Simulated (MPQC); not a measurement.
# One shape, several levels: HNO (SMILES N=O)

We compute a comparison of 6 runs (HF/3-21G, HF/6-31G*, HF/def2-SVP, B3LYP/6-31G*, PBE/cc-pVDZ, PBE/6-31+G*) of HNO. 

Program for the calculation: MPQC 2.3.1.

5 further runs of the same task are left out: 4 that didn't finish, 1 set aside as unsound or not needed.

### Step 1. The system as given

The species is HNO (3 atoms), meant as a singlet with charge 0. As SMILES, `N=O`. The shape is that of a GFN2-xTB optimisation.

Bond lengths: N1–O2 1.201 Å, N1–H3 1.062 Å. Angles: O2–N1–H3 112.4°.

### Step 2. Energy and gradient at HF/3-21G (run 1)

The input, run.in:

```
% emacs should use -*- KeyVal -*- mode
molecule<Molecule>: (
  symmetry = c1
  unit = angstrom
  { atoms geometry } = {
    N  [ -0.275940     0.297220    -0.114780 ]
    O  [ 0.768580     0.418030     0.466150 ]
    H  [ -0.492640    -0.715240    -0.351380 ]
  }
)
basis<GaussianBasisSet>: (
  name = "3-21G"
  molecule = $:molecule
  basisdir = "."
  puream = yes
)
mpqc: (
  checkpoint = no
  savestate = no
  restart = no
  do_energy = yes
  do_gradient = yes
  optimize = no
  mole<CLHF>: (
    molecule = $:molecule
    basis = $:basis
    total_charge = 0
    memory = 1000000000
    print_evals = yes
    print_npa = yes
    maxiter = 120
    value_accuracy = 1e-08
    guess_wavefunction<CLHF>: (
      molecule = $:molecule
      total_charge = 0
      memory = 1000000000
      value_accuracy = 1e-3
      basis<GaussianBasisSet>: (
        name = "STO-3G"
        molecule = $:molecule
      )
    )
  )
)
```

The basis set 3-21G is read from a file made from the Basis Set Exchange's data (not shown).

Run with:

```sh
$ mpqc run.in > run.out
```

Standard output:

```text
MPQC: Massively Parallel Quantum Chemistry
[...]
      CLSCF::init: total charge = 0
[...]
      nbasis = 11
[...]
      iter     1 energy = -127.6722082471 delta = 6.21207e-01
[...]
  LUMO is     9   A =   0.105858
  total scf energy = -129.0372375163
[...]
Value of the MolecularEnergy: -129.0372375163
  Gradient of the MolecularEnergy:
      1    0.0252970291
      2    0.0079053115
      3    0.0146548136
      4   -0.0153113848
      5    0.0051911757
      6   -0.0076972595
      7   -0.0099856444
      8   -0.0130964872
      9   -0.0069575542
  Function Parameters:
    value_accuracy    = 9.749619e-09 (1.000000e-08) (computed)
[...]
      symmetry = c1
[...]
```

Run time: 0.12 s. Hardware: 1 thread of Arm Neoverse V1, shared host.

### Step 3. Energy and forces at HF/6-31G(d) (spherical functions) (run 2)

The input, input.in:

```
molecule<Molecule>: (
   symmetry = c1
   unit = angstrom
   { atoms geometry } = {
      N  [ -0.275940       0.297220      -0.114780 ]
      O  [ 0.768580       0.418030       0.466150 ]
      H  [ -0.492640      -0.715240      -0.351380 ]
   }
)
basis<GaussianBasisSet>: (
   name = "6-31G*"
   molecule = $:molecule
   basisdir = "."
   puream = yes
)
mpqc: (
   checkpoint = no
   savestate = no
   restart = no
   do_energy = yes
   do_gradient = yes
   optimize = no
   mole<CLHF>: (
      molecule = $:molecule
      basis = $:basis
      total_charge = 0
      memory = 1000000000
      print_evals = yes
      print_npa = yes
      maxiter = 120
      value_accuracy = 1e-08
      guess_wavefunction<CLHF>: (
         molecule = $:molecule
         total_charge = 0
         memory = 1000000000
         value_accuracy = 1e-3
         basis<GaussianBasisSet>: (
            name = "3-21G"
            molecule = $:molecule
         )
      )
   )
)
```

The basis set 6-31G* is read from a file made from the Basis Set Exchange's data (not shown).

Run with:

```sh
$ mpqc input.in > input.out
```

Standard output:

```text
MPQC: Massively Parallel Quantum Chemistry
[...]
      CLSCF::init: total charge = 0
[...]
      nbasis = 20
[...]
      iter     1 energy = -127.6825046786 delta = 2.63111e-01
[...]
  LUMO is     9   A =   0.096242
  total scf energy = -129.7816661125
[...]
Value of the MolecularEnergy: -129.7816661125
  Gradient of the MolecularEnergy:
      1   -0.0350717156
      2    0.0011063118
      3   -0.0188988830
      4    0.0513092017
      5    0.0177595756
      6    0.0299267627
      7   -0.0162374861
      8   -0.0188658874
      9   -0.0110278797
  Function Parameters:
    value_accuracy    = 2.261729e-09 (1.000000e-08) (computed)
[...]
      symmetry = c1
[...]
```

Wall time 0.24 s (1 thread of Arm Neoverse V1, shared host).

Runs 3 to 5 aren't shown in full; the table further down has their settings and results.

### Step 4. Energy and gradient at PBE/6-31+G(d) (spherical functions) (run 6)

The input, mol.in:

```
molecule<Molecule>: (
   symmetry = c1
   unit = bohr
   { atoms geometry } = {
      N  [ -0.52145103   0.56166440  -0.21690276 ]
      O  [ 1.45240570   0.78996221   0.88089583 ]
      H  [ -0.93095468  -1.35160771  -0.66401197 ]
   }
)
basis<GaussianBasisSet>: (
   name = "6-31+G*"
   molecule = $:molecule
   basisdir = "."
   puream = yes
)
mpqc: (
   checkpoint = no
   savestate = no
   restart = no
   do_energy = yes
   do_gradient = yes
   optimize = no
   mole<CLKS>: (
      molecule = $:molecule
      basis = $:basis
      total_charge = 0
      memory = 1000000000
      print_evals = yes
      print_npa = yes
      maxiter = 120
      value_accuracy = 1e-08
      functional<StdDenFunctional>: ( name = "PBE" )
      integrator<RadialAngularIntegrator>: ( grid = xfine )
      guess_wavefunction<CLHF>: (
         molecule = $:molecule
         total_charge = 0
         memory = 1000000000
         value_accuracy = 1e-3
         basis<GaussianBasisSet>: (
            name = "STO-3G"
            molecule = $:molecule
         )
      )
   )
)
```

The basis set 6-31+G* is read from a file made from the Basis Set Exchange's data (not shown).

Run with:

```sh
$ mpqc -o mol.out mol.in
```

Standard output:

```text
MPQC: Massively Parallel Quantum Chemistry
[...]
      CLSCF::init: total charge = 0
[...]
      nbasis = 11
[...]
      iter     1 energy = -127.6722081856 delta = 6.21207e-01
[...]
  Integrated electron density error = -0.000014662568
  iter     1 energy = -130.1378997064 delta = 1.57275e-01
  Integrated electron density error = 0.000027137411
  iter     2 energy = -130.2774037706 delta = 5.41345e-02
[...]
  Integrated electron density error = -0.000000021978
  iter    18 energy = -130.3419949850 delta = 3.68721e-08
  Integrated electron density error = -0.000000021977
  iter    19 energy = -130.3419949850 delta = 3.39164e-08
  Integrated electron density error = -0.000000021977
  iter    20 energy = -130.3419949850 delta = 2.07667e-08
[...]
  LUMO is     9   A =  -0.161200
  total scf energy = -130.3419949850
[...]
  Integrated electron density error = -0.000000024396
  Total Gradient:
[...]
Value of the MolecularEnergy: -130.3419949850
  Gradient of the MolecularEnergy:
      1    0.0255498914
      2   -0.0218936044
      3    0.0112896792
      4   -0.0196641025
      5    0.0066034089
      6   -0.0098941801
      7   -0.0058857889
      8    0.0152901955
      9   -0.0013954990
  Closed Shell Kohn-Sham (CLKS) Parameters:
    Function Parameters:
[...]
        symmetry = c1
[...]
```

Wall time 11 s (1 thread of Arm Neoverse V1, shared host).

### Step 5. All runs side by side

| run | level | starting guess | integration grid | energy (Eh) | HOMO energy (eV) | LUMO energy (eV) | HOMO–LUMO gap (eV) | wall time |
| --- | --- | --- | --- | --- | --- | --- | --- | --- |
| 1 | HF/3-21G | STO-3G | – | -129.037238 | -11.20 | 2.88 | 14.08 | 0.12 s |
| 2 | HF/6-31G* (spherical functions) | 3-21G | – | -129.781666 | -11.38 | 2.62 | 14.00 | 0.24 s |
| 3 | HF/def2-SVP | MINI (Huzinaga) | – | -129.680058 | -11.46 | 2.53 | 13.99 | 0.26 s |
| 4 | B3LYP/6-31G* (spherical functions) | STO-3G | xfine | -130.464152 | -6.49 | -2.80 | 3.69 | 4.5 s |
| 5 | PBE/cc-pVDZ | 3-21G | xfine | -130.345968 | -4.81 | -3.80 | 1.01 | 6 s |
| 6 | PBE/6-31+G* (spherical functions) | STO-3G | xfine | -130.341995 | -5.46 | -4.39 | 1.07 | 11 s |

### Step 6. What came out

| quantity | value |
| --- | --- |
| run 6: total energy | -130.34199 Eh |
| run 6: HOMO energy | -5.46 eV |
| run 6: LUMO energy | -4.39 eV |
| run 6: HOMO–LUMO gap | 1.07 eV |
| run 6: largest force on an atom | 1.825 eV/Å |

The HOMO–LUMO gap runs from 1.01 eV (PBE/cc-pVDZ) to 14.08 eV (HF/3-21G). The two ends differ in method and basis. Totals of different functionals can't be ranked against each other. All runs together took 23 s, the longest 11 s.
